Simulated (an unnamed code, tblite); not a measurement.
Cost and result up the ladder for the cluster C₄H₅⁺ (the lowest singlet isomer of a short search) (9 atoms). The state is a singlet with charge 1. Geometry: PBE-D4/def2-SVP.

```xyz
9

C     0.278   -1.386   -0.438
C    -0.005   -0.073   -0.087
C     0.076    1.027    0.864
C    -0.426   -0.594   -1.303
H    -0.280    1.982    0.438
H     0.734   -2.361   -0.208
H    -0.943   -0.475   -2.267
H    -0.548    0.762    1.749
H     1.113    1.118    1.251
```

The unnamed code on 4 threads of Arm Neoverse V2 on a shared host; xTB runs through tblite. Times are rough, summed over both states, and most runs start from the orbitals of an earlier one. PBE0-D4/def2-TZVP serves as the yardstick here, not as an exact answer. The other state is a triplet.

The xTB rows come from tblite. The structure comes from a short search, and lower isomers may exist.

xTB has no spin-polarisation term.

```tsv
level	functions	wall time
GFN2-xTB	21	-
GFN1-xTB	26	-
PBE-D4/def2-TZVP	154	2.2 s
PBE0-D4/def2-TZVP	154	5.1 s
r2SCAN-D4/def2-TZVP (with forces)	154	5.1 s
```

Task: Estimate what each level gives for the vertical triplet (eV).

Result: 
```csv
level,vertical triplet (eV),difference from PBE0-D4/def2-TZVP (eV)
GFN2-xTB,4.75,-1.45
GFN1-xTB,5.04,-1.16
PBE-D4/def2-TZVP,5.89,-0.30
PBE0-D4/def2-TZVP,6.19,0.00
r2SCAN-D4/def2-TZVP (with forces),5.96,-0.24
```
